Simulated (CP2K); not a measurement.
# C3H6O2 (methyl acetate): revPBE-D3(BJ)/TZV2P-MOLOPT-PBE-GTH (core potential)

Aim: the energy change on altering one bond length of C3H6O2 (methyl acetate) at revPBE-D3(BJ)/TZV2P-MOLOPT-PBE-GTH (core potential), from 2 runs. 

The calculation is run with CP2K 2026.2.

1 further run of the same task is left out (set aside as unsound or not needed).

### 1 The structure to begin with

C3H6O2: 11 atoms, total charge 0, spin state singlet. As SMILES, `COC(C)=O`. Geometry: relaxed at PBE0-D4/def2-TZVP. This is one conformer, not always the lowest.

Bond lengths: C1–O2 1.423 Å, O2–C3 1.341 Å, C3–C4 1.498 Å, C3–O5 1.201 Å, C1–H6 1.091 Å, C1–H7 1.091 Å, C1–H8 1.088 Å, C4–H9 1.092 Å, C4–H10 1.087 Å, C4–H11 1.092 Å. Some angles: C1–O2–C3 115.2°, O2–C3–C4 111.1°, O2–C3–O5 123.3°, C4–C3–O5 125.6°, O2–C1–H6 110.7°, O2–C1–H7 110.7°, O2–C1–H8 105.9°, C3–C4–H9 109.9°, C3–C4–H10 109.5°, C3–C4–H11 109.9°.

### 2 The energy at revPBE-D3(BJ)/TZV2P-MOLOPT-PBE-GTH (core potential)

Contents of qs.inp:

```
&GLOBAL
 PROJECT qs
 RUN_TYPE ENERGY
 PRINT_LEVEL MEDIUM
&END GLOBAL

&FORCE_EVAL
 METHOD QUICKSTEP
 &DFT
  BASIS_SET_FILE_NAME BASIS_MOLOPT_UZH
  POTENTIAL_FILE_NAME POTENTIAL_UZH
  CHARGE 0
  MULTIPLICITY 1
  &QS
   METHOD GPW
   EPS_DEFAULT 1.0E-10
  &END QS
  &MGRID
   CUTOFF 400
   REL_CUTOFF 50
   NGRIDS 4
  &END MGRID
  &POISSON
   PERIODIC NONE
   POISSON_SOLVER MULTIPOLE
  &END POISSON
  &SCF
   SCF_GUESS ATOMIC
   EPS_SCF 1.0E-06
   MAX_SCF 150
   ADDED_MOS 5
   &DIAGONALIZATION
    ALGORITHM STANDARD
   &END DIAGONALIZATION
   &MIXING
    METHOD DIRECT_P_MIXING
    ALPHA 0.4
   &END MIXING
  &END SCF
  &XC
   &XC_FUNCTIONAL
    &PBE
     PARAMETRIZATION REVPBE
    &END PBE
   &END XC_FUNCTIONAL
   &VDW_POTENTIAL
    POTENTIAL_TYPE PAIR_POTENTIAL
    &PAIR_POTENTIAL
     TYPE DFTD3(BJ)
     PARAMETER_FILE_NAME dftd3.dat
     REFERENCE_FUNCTIONAL revPBE
     R_CUTOFF 15
    &END PAIR_POTENTIAL
   &END VDW_POTENTIAL
  &END XC
  &PRINT
   &MOMENTS
    PERIODIC F
    REFERENCE COM
    MAX_MOMENT 1
   &END MOMENTS
   &MO ON
    ENERGIES T
    OCCUPATION_NUMBERS T
    NDIGITS 6
    &EACH
     QS_SCF 0
    &END EACH
    ADD_LAST NUMERIC
   &END MO
   &HIRSHFELD OFF
   &END HIRSHFELD
  &END PRINT
 &END DFT
 &SUBSYS
  &CELL
   ABC [angstrom] 11.6 10.7 9.2
   PERIODIC NONE
  &END CELL
  &COORD
   SCALED T
   C    0.38085776   0.60369159   0.55147283
   O    0.44946983   0.49505607   0.52927717
   C    0.55034052   0.51472897   0.46178804
   C    0.61580603   0.39509346   0.44386413
   O    0.58198707   0.61600935   0.42209239
   H    0.42671121   0.67168224   0.61828804
   H    0.35909914   0.64723364   0.44782065
   H    0.30326293   0.57185047   0.60657065
   H    0.63237500   0.35341121   0.55012500
   H    0.69673707   0.41357009   0.38835326
   H    0.56451293   0.32831776   0.38171196
  &END COORD
  &KIND C
   BASIS_SET TZV2P-MOLOPT-PBE-GTH-q4
   POTENTIAL GTH-PBE-q4
  &END KIND
  &KIND O
   BASIS_SET TZV2P-MOLOPT-PBE-GTH-q6
   POTENTIAL GTH-PBE-q6
  &END KIND
  &KIND H
   BASIS_SET TZV2P-MOLOPT-PBE-GTH-q1
   POTENTIAL GTH-PBE-q1
  &END KIND
 &END SUBSYS
&END FORCE_EVAL
```

The run is started by

```bash
$ OMP_NUM_THREADS=1 cp2k.psmp -i qs.inp -o qs.out
```

What it wrote (excerpt; [...] marks lines left out):

```text
CP2K| version string:                                       CP2K version 2026.2
[...]
 GLOBAL| Method name                                                        CP2K
[...]
 GLOBAL| Run type                                                         ENERGY
[...]
 DFT| Spin restricted Kohn-Sham (RKS) calculation                            RKS
 DFT| Multiplicity                                                             1
[...]
 DFT| Charge                                                                   0
[...]
 FUNCTIONAL| PBE:
[...]
 QS| Method:                                                                 GPW
[...]
 QS| Density cutoff [a.u.]:                                                200.0
[...]
 QS| Relative density cutoff [a.u.]:                                        25.0
[...]
                             - Atoms:                                         11
[...]
                             - Spherical basis functions:                    229
[...]
 Number of electrons:                                                         30
[...]
     1 P_Mix/Diag. 0.40E+00    1.2     0.78191940       -52.3513401295 -5.24E+01
[...]
    15 DIIS/Diag.  0.23E-05    1.4     0.00000068       -52.7773020241 -1.21E-11
  *** SCF run converged in    15 steps ***
[...]
  Overlap energy of the core charge distribution:               0.00000254718003
  Self energy of the core charge distribution:               -131.51630383475808
  Core Hamiltonian energy:                                     39.49608089121168
  Hartree energy:                                              53.77529399684746
  Exchange-correlation energy:                                -14.51485587134452
  Dispersion energy:                                           -0.01751975326061
  Total energy:                                               -52.77730202412404
[...]
                     Mulliken Population Analysis
 #  Atom  Element  Kind  Atomic population                           Net charge
       1     C        1          3.739573                              0.260427
       2     O        2          6.453250                             -0.453250
       3     C        1          3.101460                              0.898540
       4     C        1          3.928718                              0.071282
       5     O        2          6.701212                             -0.701212
       6     H        3          1.005344                             -0.005344
       7     H        3          1.005344                             -0.005344
       8     H        3          0.987087                              0.012913
       9     H        3          1.023155                             -0.023155
      10     H        3          1.031526                             -0.031526
      11     H        3          1.023330                             -0.023330
 # Total charge                             30.000000                  0.000000
[...]
  Dipole moment [Debye]
    X= -0.1018566E+01 Y= -0.1369973E+01 Z=  0.7428862E+00  Total=      1.8617689
 ENERGY| Total FORCE_EVAL ( QS ) energy [hartree]            -52.777302024124040
[...]
```

Wall time 22 s (1 thread of Arm Neoverse V2, shared host); peak memory 0.95 GiB.

### 3 The distorted shape at the same level

Contents of qs.inp:

```
&FORCE_EVAL
  METHOD QUICKSTEP
  &DFT
    BASIS_SET_FILE_NAME BASIS_MOLOPT_UZH
    POTENTIAL_FILE_NAME POTENTIAL_UZH
    CHARGE 0
    MULTIPLICITY 1
    &QS
      METHOD GPW
      EPS_DEFAULT 1.0E-10
    &END
    ! plane-wave cutoff in Ry
    &MGRID
      CUTOFF 400
      REL_CUTOFF 50
      NGRIDS 4
    &END
    ! cluster boundary conditions
    &POISSON
      PERIODIC NONE
      POISSON_SOLVER MULTIPOLE
    &END
    ! self-consistent field
    &SCF
      SCF_GUESS ATOMIC
      EPS_SCF 1.0E-06
      MAX_SCF 40
      &OT ON
        MINIMIZER DIIS
        PRECONDITIONER FULL_SINGLE_INVERSE
      &END
      &OUTER_SCF
        EPS_SCF 1.0E-06
        MAX_SCF 5
      &END
    &END
    &XC
      &XC_FUNCTIONAL
        &PBE
          PARAMETRIZATION REVPBE
        &END
      &END
      &VDW_POTENTIAL
        POTENTIAL_TYPE PAIR_POTENTIAL
        &PAIR_POTENTIAL
          TYPE DFTD3(BJ)
          PARAMETER_FILE_NAME dftd3.dat
          REFERENCE_FUNCTIONAL revPBE
          R_CUTOFF 15
        &END
      &END
    &END
    &PRINT
      &MOMENTS
        PERIODIC F
        REFERENCE COM
        MAX_MOMENT 1
      &END
      &MO_CUBES
        NLUMO 5
        NHOMO -1
        WRITE_CUBE F
      &END
      &HIRSHFELD OFF
      &END
    &END
  &END
  ! structure
  &SUBSYS
    &CELL
      ABC [angstrom] 11.6 11.3 9.7
      PERIODIC NONE
    &END
    &COORD
      C      4.417950     6.468498     5.077668
      O      5.213850     5.306098     4.873468
      C      6.383950     5.516598     4.252568
      C      7.143350     4.236498     4.087668
      O      6.751050     6.600298     3.887368
      H      5.375373     7.778002     6.184132
      H      4.165550     6.934398     4.124068
      H      3.517850     6.127798     5.584568
      H      7.335550     3.790498     5.065268
      H      8.082150     4.434198     3.576968
      H      6.548350     3.521998     3.515868
    &END
    &KIND C
      BASIS_SET TZV2P-MOLOPT-PBE-GTH-q4
      POTENTIAL GTH-PBE-q4
    &END
    &KIND O
      BASIS_SET TZV2P-MOLOPT-PBE-GTH-q6
      POTENTIAL GTH-PBE-q6
    &END
    &KIND H
      BASIS_SET TZV2P-MOLOPT-PBE-GTH-q1
      POTENTIAL GTH-PBE-q1
    &END
  &END
&END

&GLOBAL
  PROJECT_NAME qs
  RUN_TYPE ENERGY
  PRINT_LEVEL MEDIUM
&END
```

The run is started by

```bash
$ OMP_NUM_THREADS=1 cp2k.psmp -i qs.inp -o qs.out
```

What it wrote (excerpt; [...] marks lines left out):

```text
CP2K| version string:                                       CP2K version 2026.2
[...]
 GLOBAL| Method name                                                        CP2K
[...]
 GLOBAL| Run type                                                         ENERGY
[...]
 DFT| Spin restricted Kohn-Sham (RKS) calculation                            RKS
 DFT| Multiplicity                                                             1
[...]
 DFT| Charge                                                                   0
[...]
 FUNCTIONAL| PBE:
[...]
 QS| Method:                                                                 GPW
[...]
 QS| Density cutoff [a.u.]:                                                200.0
[...]
 QS| Relative density cutoff [a.u.]:                                        25.0
[...]
                             - Atoms:                                         11
[...]
                             - Spherical basis functions:                    229
[...]
 Number of electrons:                                                         30
[...]
     1 OT DIIS     0.80E-01    1.3     0.09992757       -49.9768695059 -5.00E+01
[...]
    31 OT DIIS     0.80E-01    1.4     0.00000095       -52.6624838472 -4.72E-10
  *** SCF run converged in    31 steps ***
[...]
  Overlap energy of the core charge distribution:               0.00000223317439
  Self energy of the core charge distribution:               -131.51630383475808
  Core Hamiltonian energy:                                     39.09656761840567
  Hartree energy:                                              54.11357264118070
  Exchange-correlation energy:                                -14.33783967049513
  Dispersion energy:                                           -0.01848283469630
  Total energy:                                               -52.66248384718873
[...]
  Dipole moment [Debye]
    X= -0.9994102E+00 Y= -0.2215954E+01 Z= -0.1804271E-01  Total=      2.4309669
[...]
 HOMO - LUMO gap [eV] :    3.647704
 ENERGY| Total FORCE_EVAL ( QS ) energy [hartree]            -52.662483847188732
[...]
```

It took 44 s on 1 thread of Arm Neoverse V2, shared host; peak memory 0.94 GiB.

### 4 Summary of results

Level: revPBE-D3(BJ)/TZV2P-MOLOPT-PBE-GTH (core potential).

| quantity | value |
| --- | --- |
| first shape: total energy | -52.77730 Eh |
| first shape: dipole moment | 1.86 D |
| first shape: HOMO energy | -6.20 eV |
| first shape: LUMO energy | -0.68 eV |
| first shape: HOMO–LUMO gap | 5.53 eV |
| first shape: dispersion energy | -46.00 kJ/mol |
| distorted shape: total energy | -52.66248 Eh |
| distorted shape: dipole moment | 2.43 D |
| distorted shape: HOMO energy | -6.35 eV |
| distorted shape: LUMO energy | -2.70 eV |
| distorted shape: HOMO–LUMO gap | 3.65 eV |
| distorted shape: dispersion energy | -48.53 kJ/mol |
| energy change with the C1–H6 bond stretched from 1.091 to 1.964 Å | 3.124 eV |

**Reading.** One bond (distorted shape) is far stretched, which a spin-restricted single reference describes badly; a broken-symmetry solution may lie lower. With the C1–H6 bond stretched from 1.091 to 1.964 Å the energy rises by 3.12 eV (301 kJ/mol). The first shape isn't relaxed at this level, so the change isn't measured from a minimum. A restricted reference can't describe the breaking bond well at this length.
